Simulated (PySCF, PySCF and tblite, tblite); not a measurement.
# C5H11N: a scan of pseudorotation, part 3 of 4

PySCF and tblite. Atoms count from 0. Earlier steps stand in the parts before.

## Step 14: Couplings, coordinate held at 0: B3LYP/6-31G*+pcJ-1

What the job is given:

```
{"job": {"kind": "j", "xc": "B3LYP", "basis": {"default": "6-31G*", "H": "pcJ-1"}, "nuclei": ["H"], "every": 4, "pop": false}, "charge": 0, "multiplicity": 1}
C      1.957116     0.303119    -0.010408
C      0.478690     0.643238     0.128074
C     -0.337572     0.184220    -1.096113
C     -1.582954    -0.459228    -0.489995
N     -1.039749    -1.088554     0.697295
C     -0.186211    -0.087163     1.314003
H      2.510082     0.637965     0.864832
H      2.376542     0.788999    -0.889196
H      2.084728    -0.771820    -0.111509
H      0.379276     1.723823     0.263453
H      0.222675    -0.570532    -1.646936
H     -0.578569     1.004174    -1.769734
H     -2.338048     0.314064    -0.260644
H     -2.037175    -1.207443    -1.141952
H     -1.756889    -1.426443     1.329770
H      0.545491    -0.579652     1.957495
H     -0.755015     0.632518     1.926372
```

The log of the run:

```text
coarse grid: 13312 points
cycle   1  E = -251.8938730632  dE =  6.020e-01  |g| = 4.835e-01  |ddm| = 3.289e+00
cycle   2  E = -251.8572518814  dE =  3.662e-02  |g| = 6.274e-01  |ddm| = 1.131e+00
cycle   3  E = -251.9570408314  dE = -9.979e-02  |g| = 5.426e-02  |ddm| = 6.637e-01
cycle   4  E = -251.9575414450  dE = -5.006e-04  |g| = 2.443e-02  |ddm| = 6.295e-02
cycle   5  E = -251.9576697927  dE = -1.283e-04  |g| = 6.275e-03  |ddm| = 2.350e-02
cycle   6  E = -251.9576782037  dE = -8.411e-06  |g| = 1.357e-03  |ddm| = 6.249e-03
final grid: 126128 points
cycle   7  E = -251.9113655780  dE = -4.393e-05  |g| = 7.617e-03  |ddm| = 2.744e-02
cycle   8  E = -251.9113555954  dE =  9.983e-06  |g| = 9.871e-03  |ddm| = 1.651e-02
cycle   9  E = -251.9113808810  dE = -2.529e-05  |g| = 5.023e-04  |ddm| = 9.755e-03
cycle  10  E = -251.9113809293  dE = -4.838e-08  |g| = 1.980e-04  |ddm| = 6.083e-04
cycle  11  E = -251.9113809378  dE = -8.461e-09  |g| = 5.429e-05  |ddm| = 1.789e-04
cycle  12  E = -251.9113809384  dE = -6.185e-10  |g| = 1.432e-05  |ddm| = 5.443e-05
converged SCF energy = -251.9113809384

Indirect spin-spin couplings (Hz)
  i      j    bonds     total        FC       PSO       DSO        SD
  6 H    7 H    2    -13.536   -13.041     2.122    -2.616         -
  6 H    8 H    2    -13.079   -12.600     2.042    -2.521         -
  6 H    9 H    3      4.094     4.133     0.215    -0.254         -
  6 H   11 H    4     -0.849    -0.382     1.092    -1.559         -
  6 H   12 H    5     -0.263     0.089     0.893    -1.245         -
  6 H   14 H    5     -0.254     0.148     0.988    -1.390         -
  6 H   15 H    4      0.295    -0.092    -0.855     1.241         -
  6 H   16 H    4     -0.288    -0.108     0.387    -0.568         -
  7 H    8 H    2    -13.269   -12.785     2.045    -2.529         -
  7 H    9 H    3      3.509     3.584     0.283    -0.358         -
  7 H   11 H    4     -0.265    -0.288    -0.096     0.119         -
  7 H   12 H    5     -0.298     0.023     0.837    -1.159         -
  7 H   13 H    5     -0.300    -0.007     0.750    -1.044         -
  7 H   15 H    4      0.256     0.719     1.087    -1.550         -
  7 H   16 H    4      0.628     1.098     1.163    -1.633         -
  8 H    9 H    3     13.279    14.179     1.866    -2.766         -
  8 H   11 H    4     -0.570    -0.150     0.941    -1.361         -
  8 H   12 H    5     -0.252     0.143     0.954    -1.349         -
  8 H   13 H    5     -0.233    -0.050     0.387    -0.569         -
  8 H   14 H    5     -0.337     0.034     0.833    -1.204         -
  8 H   16 H    4     -0.732    -0.230     1.121    -1.622         -
  9 H   10 H    3      7.501     8.257     1.569    -2.325         -
  9 H   11 H    3      9.838     9.609    -0.301     0.529         -
  9 H   12 H    4     -0.158    -0.177    -0.085     0.103         -
  9 H   13 H    4     -1.264    -0.669     1.311    -1.905         -
  9 H   15 H    3      1.877     2.421     1.149    -1.693         -
  9 H   16 H    3     10.901    10.570    -0.535     0.867         -
 10 H   11 H    2    -12.198   -11.870     1.809    -2.137         -
 10 H   12 H    3     10.973    11.842     1.730    -2.599         -
 10 H   13 H    3      7.544     7.436    -0.115     0.222         -
 10 H   14 H    4     -1.187    -0.488     1.515    -2.214         -
 10 H   15 H    4     -0.483    -0.132     0.712    -1.062         -
 10 H   16 H    4     -0.974    -0.344     1.445    -2.074         -
 11 H   12 H    3      6.054     5.953    -0.061     0.162         -
 11 H   13 H    3      0.069     0.434     0.800    -1.165         -
 11 H   14 H    4      1.357     2.039     1.625    -2.308         -
 11 H   15 H    4     -0.957    -0.322     1.436    -2.071         -
 11 H   16 H    4     -0.725    -0.371     0.780    -1.134         -
 12 H   13 H    2     -8.094    -7.708     1.746    -2.132         -
 12 H   14 H    3      3.852     3.978     0.423    -0.549         -
 12 H   15 H    4     -1.336    -0.684     1.349    -2.001         -
 12 H   16 H    4      0.461     0.245    -0.588     0.804         -
 13 H   14 H    3      0.135     0.426     0.817    -1.107         -
 13 H   15 H    4     -0.408     0.197     1.393    -1.998         -
 13 H   16 H    4     -1.420    -0.779     1.319    -1.959         -
 14 H   15 H    3     -0.428    -0.082     0.911    -1.256         -
 14 H   16 H    3      5.775     5.760     0.232    -0.216         -
 15 H   16 H    2     -8.505    -8.175     1.649    -1.979         -
```

It took 18 s on 1 thread of Intel Xeon 6975P-C, shared host; peak memory 0.85 GiB.

This run: HOMO -5.80 eV, LUMO 1.22 eV; dipole 0.93 D.

## Step 15: Couplings, coordinate held at 71.9: B3LYP/6-31G*+pcJ-1

What the job is given:

```
{"job": {"kind": "j", "xc": "B3LYP", "basis": {"default": "6-31G*", "H": "pcJ-1"}, "nuclei": ["H"], "every": 4, "pop": false}, "charge": 0, "multiplicity": 1}
C      1.802633    -0.066861    -0.084349
C      0.533845     0.743129     0.153867
C     -0.487903     0.542849    -0.971263
C     -1.252801    -0.724426    -0.560120
N     -0.901039    -0.968418     0.837847
C     -0.241586     0.215406     1.361767
H      2.500000     0.068622     0.739398
H      2.289964     0.248747    -1.004571
H      1.556737    -1.121919    -0.158682
H      0.790812     1.798171     0.276718
H     -0.011525     0.435360    -1.943745
H     -1.165709     1.396782    -1.013040
H     -2.331694    -0.596230    -0.711930
H     -0.935466    -1.590001    -1.152010
H     -1.698087    -1.246584     1.396385
H      0.410566    -0.067219     2.191477
H     -0.947142     0.984732     1.719480
```

The log of the run:

```text
coarse grid: 13312 points
cycle   1  E = -251.8917531591  dE =  6.045e-01  |g| = 4.864e-01  |ddm| = 3.286e+00
cycle   2  E = -251.8538533596  dE =  3.790e-02  |g| = 6.346e-01  |ddm| = 1.126e+00
cycle   3  E = -251.9553486301  dE = -1.015e-01  |g| = 5.397e-02  |ddm| = 6.579e-01
cycle   4  E = -251.9558678390  dE = -5.192e-04  |g| = 2.163e-02  |ddm| = 6.289e-02
cycle   5  E = -251.9559648588  dE = -9.702e-05  |g| = 6.988e-03  |ddm| = 2.244e-02
cycle   6  E = -251.9559755167  dE = -1.066e-05  |g| = 1.218e-03  |ddm| = 6.649e-03
cycle   7  E = -251.9559758476  dE = -3.308e-07  |g| = 2.586e-04  |ddm| = 1.186e-03
final grid: 126128 points
cycle   8  E = -251.9096414422  dE = -4.652e-05  |g| = 7.419e-03  |ddm| = 2.899e-02
cycle   9  E = -251.9096318146  dE =  9.628e-06  |g| = 9.689e-03  |ddm| = 1.559e-02
cycle  10  E = -251.9096557921  dE = -2.398e-05  |g| = 5.712e-04  |ddm| = 9.378e-03
cycle  11  E = -251.9096558538  dE = -6.171e-08  |g| = 2.218e-04  |ddm| = 6.748e-04
cycle  12  E = -251.9096558640  dE = -1.014e-08  |g| = 6.059e-05  |ddm| = 2.141e-04
cycle  13  E = -251.9096558647  dE = -7.594e-10  |g| = 1.465e-05  |ddm| = 6.183e-05
converged SCF energy = -251.9096558647

Indirect spin-spin couplings (Hz)
  i      j    bonds     total        FC       PSO       DSO        SD
  6 H    7 H    2    -13.449   -12.974     2.098    -2.573         -
  6 H    8 H    2    -13.887   -13.449     1.947    -2.385         -
  6 H    9 H    3      4.071     4.122     0.225    -0.276         -
  6 H   11 H    4      1.557     2.058     1.254    -1.754         -
  6 H   12 H    5     -0.581    -0.101     1.147    -1.627         -
  6 H   13 H    5     -0.322     0.014     0.741    -1.078         -
  6 H   14 H    5     -0.315     0.144     1.076    -1.535         -
  6 H   15 H    4      0.296    -0.133    -0.972     1.400         -
  6 H   16 H    4     -0.318     0.058     0.847    -1.223         -
  7 H    8 H    2    -13.177   -12.726     1.978    -2.429         -
  7 H    9 H    3      3.320     3.420     0.317    -0.417         -
  7 H   10 H    4      0.226    -0.239    -1.069     1.534         -
  7 H   11 H    4     -0.513    -0.156     0.799    -1.156         -
  7 H   12 H    5     -0.297     0.108     0.972    -1.377         -
  7 H   14 H    5     -0.634    -0.069     1.333    -1.898         -
  7 H   15 H    4     -0.151     0.323     1.100    -1.574         -
  7 H   16 H    4      1.293     1.804     1.272    -1.783         -
  8 H    9 H    3     14.164    15.064     1.844    -2.744         -
  8 H   10 H    4     -0.161    -0.244    -0.216     0.300         -
  8 H   11 H    4     -0.865    -0.309     1.235    -1.791         -
  8 H   12 H    5     -0.399    -0.009     0.851    -1.240         -
  8 H   13 H    5      0.566     0.096    -1.218     1.687         -
  8 H   14 H    5     -0.487    -0.067     0.946    -1.366         -
  8 H   15 H    4     -0.180    -0.266    -0.244     0.330         -
  8 H   16 H    4     -1.014    -0.447     1.238    -1.805         -
  9 H   10 H    3      0.136     0.478     0.778    -1.120         -
  9 H   11 H    3      7.791     7.614    -0.208     0.385         -
  9 H   12 H    4     -0.731    -0.241     1.131    -1.621         -
  9 H   13 H    4     -1.099    -0.488     1.370    -1.981         -
  9 H   14 H    4      0.482     1.136     1.552    -2.206         -
  9 H   15 H    3      0.142     0.428     0.689    -0.975         -
  9 H   16 H    3      5.438     5.279    -0.164     0.322         -
 10 H   11 H    2    -12.791   -12.475     1.815    -2.131         -
 10 H   12 H    3      1.411     1.919     1.041    -1.548         -
 10 H   13 H    3      9.507     9.307    -0.281     0.482         -
 10 H   14 H    4     -1.082    -0.367     1.653    -2.368         -
 10 H   15 H    4      0.651     1.247     1.377    -1.973         -
 10 H   16 H    4     -0.844    -0.260     1.301    -1.885         -
 11 H   12 H    3     12.947    12.739    -0.332     0.541         -
 11 H   13 H    3      8.838     9.619     1.556    -2.336         -
 11 H   14 H    4     -0.628    -0.140     0.956    -1.444         -
 11 H   15 H    4     -0.792    -0.196     1.284    -1.880         -
 11 H   16 H    4      0.256     0.037    -0.562     0.781         -
 12 H   13 H    2     -9.307    -8.960     1.720    -2.067         -
 12 H   14 H    3      9.370     9.187    -0.018     0.201         -
 12 H   15 H    4     -0.929    -0.281     1.421    -2.069         -
 13 H   14 H    3      0.600     1.230     1.452    -2.083         -
 13 H   15 H    4     -1.372    -0.839     1.164    -1.697         -
 13 H   16 H    4     -0.326     0.347     1.471    -2.144         -
 14 H   15 H    3     -0.416    -0.060     0.963    -1.320         -
 14 H   16 H    3      6.796     6.807     0.204    -0.215         -
 15 H   16 H    2     -7.727    -7.388     1.658    -1.997         -
```

Wall time 19 s (1 thread of Intel Xeon 6975P-C, shared host); peak memory 0.86 GiB.

This run: HOMO -5.60 eV, LUMO 1.09 eV; dipole 1.07 D.

## Step 16: Couplings, coordinate held at 144.2: B3LYP/6-31G*+pcJ-1

What the job is given:

```
{"job": {"kind": "j", "xc": "B3LYP", "basis": {"default": "6-31G*", "H": "pcJ-1"}, "nuclei": ["H"], "every": 4, "pop": false}, "charge": 0, "multiplicity": 1}
C      1.829406     0.038536    -0.148512
C      0.489066     0.695316     0.162952
C     -0.534270     0.467687    -0.956013
C     -1.214869    -0.830925    -0.511643
N     -1.339823    -0.731166     0.936402
C     -0.193588     0.056400     1.399495
H      2.527303     0.196113     0.670932
H      2.260998     0.464295    -1.052045
H      1.707260    -1.031694    -0.293969
H      0.655045     1.763113     0.329250
H     -0.071620     0.387306    -1.937107
H     -1.263480     1.280527    -0.978685
H     -2.185035    -0.999066    -0.978714
H     -0.569413    -1.685860    -0.737917
H     -2.200891    -0.242256     1.160322
H      0.504039    -0.619911     1.904513
H     -0.510373     0.810378     2.122175
```

The log of the run:

```text
coarse grid: 13312 points
cycle   1  E = -251.8938633866  dE =  5.847e-01  |g| = 4.771e-01  |ddm| = 3.281e+00
cycle   2  E = -251.8660283454  dE =  2.784e-02  |g| = 5.935e-01  |ddm| = 1.108e+00
cycle   3  E = -251.9556885016  dE = -8.966e-02  |g| = 5.386e-02  |ddm| = 6.317e-01
cycle   4  E = -251.9562259405  dE = -5.374e-04  |g| = 1.918e-02  |ddm| = 6.254e-02
cycle   5  E = -251.9562985358  dE = -7.260e-05  |g| = 7.606e-03  |ddm| = 2.271e-02
cycle   6  E = -251.9563114545  dE = -1.292e-05  |g| = 1.302e-03  |ddm| = 7.663e-03
cycle   7  E = -251.9563118375  dE = -3.830e-07  |g| = 2.495e-04  |ddm| = 1.283e-03
final grid: 126128 points
cycle   8  E = -251.9101589996  dE = -4.653e-05  |g| = 7.460e-03  |ddm| = 2.910e-02
cycle   9  E = -251.9101503731  dE =  8.627e-06  |g| = 9.501e-03  |ddm| = 1.581e-02
cycle  10  E = -251.9101736152  dE = -2.324e-05  |g| = 5.060e-04  |ddm| = 9.290e-03
cycle  11  E = -251.9101736679  dE = -5.266e-08  |g| = 1.681e-04  |ddm| = 6.544e-04
cycle  12  E = -251.9101736739  dE = -5.979e-09  |g| = 5.608e-05  |ddm| = 1.696e-04
cycle  13  E = -251.9101736746  dE = -6.972e-10  |g| = 1.172e-05  |ddm| = 5.671e-05
converged SCF energy = -251.9101736746

Indirect spin-spin couplings (Hz)
  i      j    bonds     total        FC       PSO       DSO        SD
  6 H    7 H    2    -13.704   -13.219     2.100    -2.586         -
  6 H    8 H    2    -13.611   -13.167     2.000    -2.445         -
  6 H    9 H    3      4.585     4.623     0.227    -0.266         -
  6 H   11 H    4      1.070     1.566     1.232    -1.728         -
  6 H   12 H    5     -0.474     0.001     1.101    -1.576         -
  6 H   13 H    5     -0.316    -0.077     0.525    -0.765         -
  6 H   14 H    5     -0.381     0.067     1.106    -1.554         -
  6 H   16 H    4     -0.481    -0.297     0.388    -0.572         -
  7 H    8 H    2    -13.164   -12.706     1.996    -2.454         -
  7 H    9 H    3      3.317     3.393     0.271    -0.347         -
  7 H   10 H    4      0.308    -0.146    -1.036     1.491         -
  7 H   11 H    4     -0.433    -0.098     0.738    -1.073         -
  7 H   14 H    5     -0.339     0.130     1.171    -1.640         -
  7 H   16 H    4      0.452     0.936     1.176    -1.660         -
  8 H    9 H    3     14.408    15.308     1.854    -2.753         -
  8 H   11 H    4     -0.978    -0.427     1.211    -1.762         -
  8 H   12 H    5     -0.363    -0.064     0.644    -0.944         -
  8 H   13 H    5      0.636    -0.125    -1.883     2.644         -
  8 H   14 H    5     -0.430     0.048     1.140    -1.617         -
  8 H   16 H    4     -0.643    -0.124     1.107    -1.627         -
  9 H   10 H    3      0.085     0.471     0.833    -1.219         -
  9 H   11 H    3      9.301     9.117    -0.266     0.450         -
  9 H   13 H    4     -1.047    -0.430     1.350    -1.966         -
  9 H   14 H    4     -0.421    -0.031     0.719    -1.108         -
  9 H   15 H    3      1.988     2.516     1.150    -1.678         -
  9 H   16 H    3      9.314     9.044    -0.383     0.654         -
 10 H   11 H    2    -12.264   -11.949     1.818    -2.134         -
 10 H   12 H    3      0.136     0.448     0.686    -0.998         -
 10 H   13 H    3      5.023     4.937    -0.023     0.109         -
 10 H   14 H    4     -1.237    -0.567     1.385    -2.055         -
 10 H   15 H    4     -0.576    -0.059     1.176    -1.694         -
 10 H   16 H    4     -1.260    -0.650     1.368    -1.977         -
 11 H   12 H    3      7.097     7.069     0.064    -0.037         -
 11 H   13 H    3     12.281    13.188     1.772    -2.679         -
 11 H   15 H    4     -1.048    -0.428     1.410    -2.030         -
 11 H   16 H    4     -0.238    -0.142     0.137    -0.233         -
 12 H   13 H    2    -12.668   -12.288     1.716    -2.095         -
 12 H   14 H    3      7.743     7.579    -0.012     0.176         -
 12 H   15 H    4     -1.427    -0.774     1.399    -2.052         -
 13 H   14 H    3     13.659    14.738     2.290    -3.369         -
 13 H   15 H    4     -0.162    -0.124    -0.070     0.031         -
 13 H   16 H    4     -1.304    -0.610     1.453    -2.147         -
 14 H   15 H    3      8.393     9.328     1.974    -2.910         -
 14 H   16 H    3     12.515    12.218    -0.314     0.611         -
 15 H   16 H    2    -12.758   -12.425     1.655    -1.988         -
```

It took 18 s on 1 thread of Intel Xeon 6975P-C, shared host; peak memory 0.86 GiB.

This run: HOMO -5.86 eV, LUMO 1.03 eV; dipole 1.33 D.

## Step 17: Couplings, coordinate held at 215.9: B3LYP/6-31G*+pcJ-1

What the job is given:

```
{"job": {"kind": "j", "xc": "B3LYP", "basis": {"default": "6-31G*", "H": "pcJ-1"}, "nuclei": ["H"], "every": 4, "pop": false}, "charge": 0, "multiplicity": 1}
C      1.955282     0.403994     0.018598
C      0.455157     0.579117     0.199003
C     -0.365284     0.205103    -1.050506
C     -1.531692    -0.658178    -0.509923
N     -1.537618    -0.524499     0.941227
C     -0.136562    -0.345519     1.283162
H      2.478029     0.633695     0.944975
H      2.326730     1.067701    -0.759411
H      2.188390    -0.621189    -0.261728
H      0.251383     1.619246     0.475337
H      0.239542    -0.361990    -1.756098
H     -0.735429     1.093586    -1.561621
H     -2.498669    -0.378052    -0.926184
H     -1.353739    -1.713633    -0.738210
H     -2.048475     0.316186     1.199395
H      0.347380    -1.326242     1.236170
H     -0.027608     0.050865     2.292137
```

The log of the run:

```text
coarse grid: 13312 points
cycle   1  E = -251.8966530799  dE =  5.813e-01  |g| = 4.710e-01  |ddm| = 3.293e+00
cycle   2  E = -251.8749832427  dE =  2.167e-02  |g| = 5.664e-01  |ddm| = 1.082e+00
cycle   3  E = -251.9573655147  dE = -8.238e-02  |g| = 5.053e-02  |ddm| = 6.049e-01
cycle   4  E = -251.9578300503  dE = -4.645e-04  |g| = 1.897e-02  |ddm| = 5.892e-02
cycle   5  E = -251.9579022870  dE = -7.224e-05  |g| = 7.110e-03  |ddm| = 2.253e-02
cycle   6  E = -251.9579136918  dE = -1.140e-05  |g| = 1.292e-03  |ddm| = 7.323e-03
cycle   7  E = -251.9579140699  dE = -3.781e-07  |g| = 2.502e-04  |ddm| = 1.332e-03
final grid: 126128 points
cycle   8  E = -251.9121277932  dE = -4.752e-05  |g| = 7.147e-03  |ddm| = 2.744e-02
cycle   9  E = -251.9121212980  dE =  6.495e-06  |g| = 8.764e-03  |ddm| = 1.477e-02
cycle  10  E = -251.9121412178  dE = -1.992e-05  |g| = 4.740e-04  |ddm| = 8.557e-03
cycle  11  E = -251.9121412614  dE = -4.362e-08  |g| = 1.820e-04  |ddm| = 6.088e-04
cycle  12  E = -251.9121412688  dE = -7.401e-09  |g| = 4.856e-05  |ddm| = 1.766e-04
cycle  13  E = -251.9121412694  dE = -5.566e-10  |g| = 9.209e-06  |ddm| = 5.271e-05
converged SCF energy = -251.9121412694

Indirect spin-spin couplings (Hz)
  i      j    bonds     total        FC       PSO       DSO        SD
  6 H    7 H    2    -13.878   -13.379     2.138    -2.637         -
  6 H    8 H    2    -13.302   -12.826     2.053    -2.528         -
  6 H    9 H    3      3.341     3.398     0.241    -0.299         -
  6 H   10 H    4      0.192     0.656     1.074    -1.538         -
  6 H   11 H    4     -0.692    -0.223     1.102    -1.571         -
  6 H   12 H    5      0.154     0.567     1.004    -1.418         -
  6 H   13 H    5     -0.308     0.013     0.751    -1.072         -
  6 H   14 H    5     -0.309    -0.012     0.733    -1.029         -
  6 H   15 H    4     -0.178    -0.228    -0.091     0.141         -
  7 H    8 H    2    -13.395   -12.915     2.067    -2.548         -
  7 H    9 H    3      3.890     3.952     0.220    -0.282         -
  7 H   11 H    4     -0.283    -0.267    -0.027     0.011         -
  7 H   12 H    5     -0.177     0.139     0.817    -1.134         -
  7 H   13 H    5     -0.247     0.031     0.674    -0.952         -
  7 H   14 H    5     -0.461    -0.102     0.855    -1.214         -
  7 H   15 H    4     -0.572    -0.130     1.042    -1.484         -
  7 H   16 H    4     -1.027    -0.578     1.060    -1.509         -
  8 H    9 H    3     12.453    13.349     1.858    -2.755         -
  8 H   11 H    4     -0.624    -0.197     0.940    -1.366         -
  8 H   12 H    5     -0.257     0.100     0.835    -1.191         -
  8 H   14 H    5     -0.285     0.168     1.048    -1.501         -
  8 H   15 H    4      0.222    -0.316    -1.203     1.741         -
  8 H   16 H    4     -0.481    -0.169     0.697    -1.009         -
  9 H   10 H    3      7.004     7.755     1.514    -2.266         -
  9 H   11 H    3     12.022    11.750    -0.424     0.696         -
  9 H   12 H    4     -0.473    -0.136     0.694    -1.032         -
  9 H   13 H    4     -0.962    -0.343     1.410    -2.029         -
  9 H   15 H    3      9.907    10.771     1.705    -2.569         -
  9 H   16 H    3      7.023     6.861    -0.129     0.292         -
 10 H   11 H    2    -13.118   -12.829     1.809    -2.098         -
 10 H   12 H    3      2.160     2.710     1.106    -1.656         -
 10 H   13 H    3     11.122    10.856    -0.392     0.658         -
 10 H   14 H    4     -1.117    -0.405     1.507    -2.218         -
 10 H   15 H    4     -0.281    -0.249     0.027    -0.059         -
 10 H   16 H    4     -1.196    -0.570     1.363    -1.989         -
 11 H   12 H    3     10.412    10.242    -0.188     0.358         -
 11 H   13 H    3      7.799     8.555     1.512    -2.268         -
 11 H   14 H    4     -0.389    -0.262     0.097    -0.224         -
 11 H   15 H    4     -1.025    -0.405     1.397    -2.017         -
 12 H   13 H    2    -13.282   -12.883     1.761    -2.160         -
 12 H   14 H    3      7.895     7.765     0.000     0.130         -
 12 H   15 H    4     -1.016    -0.346     1.352    -2.021         -
 12 H   16 H    4      0.922     1.533     1.418    -2.029         -
 13 H   14 H    3     13.435    14.547     2.317    -3.430         -
 13 H   16 H    4     -1.055    -0.405     1.321    -1.971         -
 14 H   15 H    3     14.471    15.597     2.355    -3.481         -
 14 H   16 H    3      5.783     5.702     0.118    -0.036         -
 15 H   16 H    2    -12.545   -12.183     1.650    -2.012         -
```

It took 18 s on 1 thread of Intel Xeon 6975P-C, shared host; peak memory 0.86 GiB.

Key values: HOMO -5.96 eV, LUMO 1.08 eV; dipole 1.29 D.

(Continued in part 4 of 4.)
